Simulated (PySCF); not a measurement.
Mayer bond orders and bond lengths

Compound: C3H7O2S (charge -1).
SMILES with atom numbers: `[CH3:1][CH-:2][S:3]([CH3:4])(=[O:5])=[O:6]` (hydrogens: H7, H8, H9 on C1; H10 on C2; H11, H12, H13 on C4)

Structure used (GFN2-xTB), in Å, numbered top down from 1:
```xyz
13
C3H7O2S angstrom
C     -1.7203    0.4992    0.1967
C     -1.0270   -0.8073    0.4971
S      0.4156   -0.9125   -0.4190
C      1.7024    0.4472   -0.0919
O      1.1497   -2.1334   -0.0765
O      0.1428   -0.7459   -1.8483
H     -1.2605    1.3998    0.6435
H     -2.7581    0.4689    0.5430
H     -1.7240    0.6274   -0.8848
H     -0.7076   -0.8871    1.5402
H      2.5377    0.2578   -0.7512
H      1.2429    1.4023   -0.3134
H      2.0020    0.3840    0.9468
```

Bond orders from the PBE0/pcSseg-1 density (PySCF). Isolated species at its GFN2-xTB geometry (one conformer only). The pcSseg-1 basis has no diffuse functions, a weakness for an anion.

Task: Where do the orders between heavy atoms depart from those drawn in the SMILES?

Result: The largest departure is 0.392, at S3–O6 (drawn double, 1.608). Drawn single, order above 1.12: C2–S3 (1.169). Drawn single, order below 0.88: S3–C4 (0.781). Drawn double or triple, more than 0.30 short of the drawn order: S3–O5 (1.630) and S3–O6 (1.608). The SMILES, with its formal charges, is one Lewis structure only.

Task: Set the Mayer orders of the bonds beside their lengths.

Result: 
```
  bond  drawn as  length (Å)  Mayer order
 C1–C2    single       1.509        1.036
 C2–S3    single       1.712        1.169
 S3–C4    single       1.900        0.781
 S3–O5    double       1.465        1.630
 S3–O6    double       1.465        1.608
 C1–H7    single       1.105        0.951
 C1–H8    single       1.094        0.972
 C1–H9    single       1.089        0.958
C2–H10    single       1.094        0.939
C4–H11    single       1.081        0.959
C4–H12    single       1.083        0.956
C4–H13    single       1.083        0.962
```

Bonds between the same two heavy elements. C–S: lowest S3–C4 (0.781, 1.900 Å), highest C2–S3 (1.169, 1.712 Å). O–S: lowest S3–O6 (1.608, 1.465 Å), highest S3–O5 (1.630, 1.465 Å).

Task: Sum the orders of all bonds at each heavy atom with more than one neighbour and set the sums beside the valence in the SMILES.

Result: C1 3.917 (drawn 4), C2 3.144 (drawn 3), S3 5.188 (drawn 6), C4 3.658 (drawn 4). Orders between atoms that aren't bonded are not in these sums.

The Mayer order sums products of elements of PS (density times overlap matrix) between the two atoms' basis functions, so it depends on the basis set.

The PBE0/pcSseg-1 NMR shielding run behind this (13 atoms in its input) needed 19 s (wall time) on one thread of Intel Xeon Platinum 8488C, with a peak memory of 0.71 GiB. The host was shared with other jobs.
